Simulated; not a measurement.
A rate constant, worked out

An elementary step of C3H5F, closed shell (C₃H₅F (C=C(C)F) → C₃H₅F (C=C(C)F); H–C broken or loosened, H–C formed or tightened). The start structure is the reactant molecule, and the electronic barrier above it is 3.560 eV by CCSD(T) at an estimated basis limit (MP2 extrapolated from triple and quadruple zeta, plus CCSD(T) − MP2 in triple zeta). Program: an electronic-structure code. Basis: def2-TZVPP and def2-QZVPP. Cores are frozen in the correlated methods. Extrapolation: Hartree–Fock as exp(−7.88 √X), correlation as X^−2.97. Harmonic wavenumbers at PBE0-D4/def2-TZVP, in cm⁻¹:

Start: 205, 392, 476, 492, 752, 872, 873, 960, 1021, 1066, 1295, 1395, 1426, 1462, 1476, 1763, 3054, 3115, 3163, 3192, 3288.

Saddle: 1785i, 456, 521, 536, 586, 818, 920, 928, 955, 1020, 1074, 1341, 1351, 1524, 1536, 1590, 1637, 3100, 3102, 3182, 3185.

Work out the transition-state-theory rate constant at 800 K from these numbers alone (harmonic vibrations; rotation, path degeneracy and anharmonicity left out), and the Wigner tunnelling factor. Use 1 cm⁻¹ = 1.2398 × 10⁻⁴ eV and k_B = 8.617 × 10⁻⁵ eV/K.

Zero-point energies, half the sums: start 31738/2 cm⁻¹ = 1.9675 eV; saddle, real modes only, 29362/2 cm⁻¹ = 1.8202 eV.
Barrier with zero-point energy: 3.560 + 1.8202 − 1.9675 = 3.4127 eV.
k_BT = 0.06894 eV, so the barrier is 49.50 k_BT.
Vibrational partition functions from the zero-point level, ln q = −Σ ln(1 − exp(−hν/k_BT)): start 4.713, saddle 3.642.
k = (k_BT/h) exp(ln q‡ − ln q) exp(−E0/k_BT), with log₁₀(k_BT/h in s⁻¹) = 13.22: log₁₀ k = 13.22 + (-1.071 − 49.50)/2.3026 = -8.74, so k ≈ 2 × 10^(-9) s⁻¹.
Wigner factor: 1 + (hν‡/k_BT)²/24 = 1 + (3.21)²/24 = 1.43. A change of 1 kcal/mol (0.043 eV) in the barrier would change k by a factor of 1.9 at this temperature.

No T1 diagnostic of these runs exceeds 0.013. The restricted Hartree–Fock reference is unstable towards an unrestricted one at one or more of these structures.

For scale, one of the runs: CCSD(T)/def2-TZVPP, 194 basis functions, launched by `dft run in.yaml --threads 2 --pin off --events-out ev --progress --plain --max-ram 4352MiB`. The run took 48 s on 2 CPU threads of an Intel Xeon Platinum 8488C (shared host), with 2.4 GiB of host memory at its peak.
